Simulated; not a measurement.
# One arrangement of a pair

The pair of CH4 (SMILES C, atoms 1–5) and CO2 (SMILES O=C=O, atoms 6–8), both closed shells, in one local arrangement (a lower one may exist), relaxed at PBE0-D4/def2-TZVP:

| atom | x (Å) | y (Å) | z (Å) |
| --- | --- | --- | --- |
| C1 | -0.0560 | 0.0369 | -1.3023 |
| H2 | 0.8864 | -0.4874 | -1.1443 |
| H3 | -0.2457 | 0.1217 | -2.3718 |
| H4 | 0.0053 | 1.0342 | -0.8669 |
| H5 | -0.8673 | -0.5220 | -0.8361 |
| O6 | 0.7557 | 0.8865 | 2.1637 |
| C7 | 0.0925 | -0.0612 | 2.1727 |
| O8 | -0.5708 | -1.0088 | 2.1851 |

Program: an electronic-structure code. Basis: def2-TZVPPD, with def2-QZVPPD for the basis limit. Cores are frozen in the correlated methods. B3LYP uses VWN-RPA correlation. Extrapolation: Hartree–Fock as exp(−7.88 √X), correlation as X^−2.97. Interaction energies count from these two fragments, frozen as in the pair, with the counterpoise correction; negative means bound.

**Question.** What is the interaction energy by CCSD(T) at an estimated basis limit (MP2 extrapolated from triple and quadruple zeta, plus CCSD(T) − MP2 in triple zeta)? (Judge from chemistry; the value comes from the calculation.)

**Answer.** The calculation gives: -0.90 kcal/mol. Hartree–Fock alone gives 0.26 kcal/mol at the basis limit, so without correlation the pair would not bind at this distance. It counts from the two fragments frozen as in the pair.

The same quantity by other methods in triple zeta, and each one's difference from that estimate:
```tsv
method	E_int (kcal/mol)	difference
PBE-D4	-0.97	-0.08
revPBE-D4	-0.65	0.25
BLYP-D4	-0.60	0.29
r2SCAN-D4	-0.93	-0.03
B97M-V	-0.78	0.11
PBE0-D4	-0.89	0.01
B3LYP-D4	-0.75	0.14
HSE06-D4	-0.88	0.01
wB97X-V	-0.90	-0.01
wB97M-V	-0.83	0.07
B2PLYP	-0.23	0.67
HF	0.27	1.16
MP2	-0.78	0.12
CCSD	-0.61	0.28
CCSD(T)	-0.78	0.12
```
Differences are method less estimate.

**Question.** Which atoms make the shortest contact between the fragments?

**Answer.** H5 and O8, 3.07 Å apart.

Basis-set superposition shift (counterpoise-corrected less uncorrected): CCSD(T) 0.26; MP2 0.25; HF 0.02; PBE0-D4 0.03; wB97M-V 0.04 kcal/mol.

T1 diagnostic: at most 0.019.

For scale, one of the runs: CCSD(T)/def2-TZVPPD, 222 basis functions, launched by `dft run in.yaml --threads 4 --pin off --events-out ev --progress --plain --max-ram 9574MiB`. Hardware: 4 CPU threads of an Arm Neoverse N1, shared host. Wall time 91 s; peak host memory 3.7 GiB.
